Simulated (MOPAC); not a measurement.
# C5H10 (1-pentene): RM1

Aim: the vertical ionisation energy of C5H10 (1-pentene) at RM1, from 2 runs. 

The calculation is run with MOPAC 23.2.5.

3 further runs of the same task are left out: 3 set aside as unsound or not needed.

## 1. The structure to begin with

C5H10: 15 atoms, total charge 0, spin state singlet. As SMILES, `C=CCCC`. Geometry: optimised at RM1. This is one conformer, not always the lowest.

Bond lengths: C1–C2 1.327 Å, C2–C3 1.491 Å, C3–C4 1.527 Å, C4–C5 1.519 Å, C1–H6 1.085 Å, C1–H7 1.085 Å, C2–H8 1.096 Å, C3–H9 1.112 Å, C3–H10 1.111 Å, C4–H11 1.111 Å, C4–H12 1.111 Å, C5–H13 1.100 Å, C5–H14 1.100 Å, C5–H15 1.100 Å. Some angles: C1–C2–C3 122.9°, C2–C3–C4 111.0°, C3–C4–C5 110.9°, C1–C2–H8 121.3°, C3–C2–H8 115.8°, C2–C1–H6 123.2°, C2–C1–H7 124.3°, C2–C3–H9 108.8°, C2–C3–H10 111.9°, C4–C3–H9 110.4°.

## 2. The harmonic vibrations at RM1

Input file mol.mop:

```
rm1 thermo(298,398,100) force threads=1 aux(precision=6)
C5H10 frequencies

C     -0.390434 1     1.512581 1     1.700267 1
C     -0.201776 1     0.272293 1     1.268432 1
C      0.912252 1    -0.106131 1     0.352708 1
C      0.422205 1    -1.044630 1    -0.748268 1
C     -0.630862 1    -0.368466 1    -1.608955 1
H     -1.188764 1     1.790299 1     2.381046 1
H      0.227234 1     2.359200 1     1.417584 1
H     -0.857441 1    -0.546318 1     1.585898 1
H      1.714674 1    -0.594332 1     0.948357 1
H      1.401689 1     0.785504 1    -0.094304 1
H      1.278517 1    -1.373343 1    -1.374792 1
H      0.021466 1    -1.983982 1    -0.311866 1
H     -0.253747 1     0.549775 1    -2.081912 1
H     -1.521869 1    -0.083225 1    -1.030991 1
H     -0.978023 1    -1.022955 1    -2.421685 1
```

Started as:

```console
mopac mol.mop
```

mol.out:

```text
MOPAC v23.2.5
RM1 CALCULATION RESULTS
[...]
           Empirical Formula: C5 H10  =    15 atoms
      MOLECULAR POINT GROUP   :   C1
[...]
 DIPOLE           X         Y         Z       TOTAL
 POINT-CHG.     0.266     0.094     0.013     0.283
 HYBRID        -0.047    -0.009    -0.014     0.050
 SUM            0.219     0.085    -0.002     0.235
          GRADIENT NORM =   0.02972
[...]
          ZERO POINT ENERGY      83.816 KCAL/MOL
[...]
 FREQUENCY            54.03         C  1 -- C  2         +14.7% (797.0%)      0.0%
[...]
 FREQUENCY           120.79         C  4 -- C  5         +15.8% (401.5%)      0.0%
[...]
 FREQUENCY          3043.75         C  2 -- H  8         +93.4% ( 97.9%)    100.0%
[...]
 FREQUENCY          3083.14         C  5 -- H 13         +33.4% ( 56.2%)     95.8%
[...]
 FREQUENCY          3102.07         C  1 -- H  7         +58.1% ( 77.9%)     98.4%
[...]
 FREQUENCY          3114.73         C  1 -- H  6         +58.8% ( 76.6%)     96.7%
[...]
   TEMP. (K)   PARTITION FUNCTION   H.O.F.    ENTHALPY  HEAT CAPACITY ENTROPY
                                   KCAL/MOL   CAL/MOLE    CAL/K/MOL  CAL/K/MOL
 298.00  VIB.     0.2929D+02                  2286.4718    16.5449    14.3839
         ROT.     0.1004D+06                   888.2803     2.9808    25.8681
         INT.     0.2942D+07                  3174.7521    19.5257    40.2520
         TRA.     0.5678D+27                  1480.4672     4.9680    38.6583
         TOT.                       -3.582    4655.2193    24.4937    78.9103
 298.00  VIB.     0.2929D+02                  2286.4718    16.5449    14.3839
         ROT.     0.1004D+06                   888.2803     2.9808    25.8681
[...]
           FORCE CONSTANT IN CARTESIAN COORDINATES (Millidynes/A)
    ATOM   CHEMICAL       X               Y               Z
   NUMBER   SYMBOL  FORCE CONSTANT  FORCE CONSTANT  FORCE CONSTANT
      1       C       14.331508        8.430950        1.996508
      2       C       14.430981        8.735766        2.498192
      3       C        8.003647        8.512847        7.658615
      4       C        8.023663        7.856620        7.826867
      5       C        7.852807        7.764021        7.936843
      6       H        2.135454        3.892218        0.346062
      7       H        2.237589        3.813259        0.345962
      8       H        1.991341        3.988053        0.373993
      9       H        1.171293        0.742241        4.280173
     10       H        2.080894        3.427148        0.849878
[...]
 * JOB ENDED NORMALLY *
[...]
```

It took 0.14 s on 1 thread of Intel Xeon 6975P-C (Granite Rapids), shared host.

## 3. The doublet cation: the energy at RM1

Input file run.mop:

```
RM1 CHARGE=1 1SCF UHF DOUBLET DISP THREADS=1 AUX(PRECISION=6)
C5H10

C -0.390434 1 1.512581 1 1.700267 1
C -0.201776 1 0.272293 1 1.268432 1
C 0.912252 1 -0.106131 1 0.352708 1
C 0.422205 1 -1.044630 1 -0.748268 1
C -0.630862 1 -0.368466 1 -1.608955 1
H -1.188764 1 1.790299 1 2.381046 1
H 0.227234 1 2.359200 1 1.417584 1
H -0.857441 1 -0.546318 1 1.585898 1
H 1.714674 1 -0.594332 1 0.948357 1
H 1.401689 1 0.785504 1 -0.094304 1
H 1.278517 1 -1.373343 1 -1.374792 1
H 0.021466 1 -1.983982 1 -0.311866 1
H -0.253747 1 0.549775 1 -2.081912 1
H -1.521869 1 -0.083225 1 -1.030991 1
H -0.978023 1 -1.022955 1 -2.421685 1
```

Started as:

```console
mopac run.mop
```

run.out (excerpt; [...] marks lines left out):

```text
MOPAC v23.2.5
RM1 CALCULATION RESULTS
[...]
           Empirical Formula: C5 H10  =    15 atoms
      MOLECULAR POINT GROUP   :   C1
[...]
     SCF FIELD WAS ACHIEVED
[...]
                              SUM =        213.66458 KCAL/MOL = FINAL HEAT OF FORMATION
          TOTAL ENERGY            =       -759.32414 EV
          ELECTRONIC ENERGY       =      -3112.41296 EV
          CORE-CORE REPULSION     =       2353.08882 EV
          COSMO AREA              =        128.16 SQUARE ANGSTROMS
          COSMO VOLUME            =        117.03 CUBIC ANGSTROMS
          IONIZATION POTENTIAL    =         15.785554 EV
          ALPHA SOMO LUMO (EV)    =        -15.798 -6.363
          BETA  SOMO LUMO (EV)    =        -15.786 -8.998
          NO. OF ALPHA ELECTRONS  =         15
          NO. OF BETA  ELECTRONS  =         14
          MOLECULAR WEIGHT        =         70.1340         POINT GROUP:  C1
[...]
                             CARTESIAN COORDINATES
   1    C       -0.390434000     1.512581000     1.700267000
[...]
              NET ATOMIC CHARGES AND DIPOLE CONTRIBUTIONS
  ATOM NO.   TYPE          CHARGE      No. of ELECS.   s-Pop       p-Pop
    1          C           0.069587        3.9304     1.23013     2.70028
    2          C           0.178525        3.8215     1.23682     2.58466
    3          C          -0.209076        4.2091     1.18437     3.02471
    4          C          -0.105877        4.1059     1.16988     2.93599
    5          C          -0.203618        4.2036     1.15877     3.04484
    6          H           0.162092        0.8379     0.83791
    7          H           0.160794        0.8392     0.83921
    8          H           0.165680        0.8343     0.83432
    9          H           0.185625        0.8144     0.81438
   10          H           0.138837        0.8612     0.86116
   11          H           0.117198        0.8828     0.88280
   12          H           0.093695        0.9063     0.90631
[...]
 DIPOLE           X         Y         Z       TOTAL
 POINT-CHG.    -0.146     2.282     4.225     4.804
 HYBRID        -0.039     0.207     0.284     0.353
 SUM           -0.184     2.489     4.508     5.153
[...]
                    (S**2)  =    0.754714
[...]
 * JOB ENDED NORMALLY *
[...]
```

It took 0.04 s on 1 thread of Intel Xeon 6975P-C (Granite Rapids), shared host.

## 4. Summary of results

Level: RM1.

| quantity | value |
| --- | --- |
| run 2, RM1: heat of formation | -3.6 kcal/mol |
| run 2, RM1: lowest harmonic wavenumber | 54 cm⁻¹ |
| run 2, RM1: highest harmonic wavenumber | 3115 cm⁻¹ |
| run 2, RM1: zero-point energy | 350.7 kJ/mol |
| doublet cation: total energy | -27.90465 Eh |
| doublet cation: HOMO energy (over α and β) | -15.79 eV |
| doublet cation: LUMO energy (over α and β) | -9.00 eV |
| doublet cation: heat of formation | 213.7 kcal/mol |
| doublet cation: ⟨S²⟩ | 0.755 |
| vertical ionisation energy (to the doublet cation) | 9.421 eV |

The vertical ionisation energy comes to 9.42 eV (217 kcal/mol). All 39 modes (run 2, RM1) are real, so the shape is a minimum at this level.
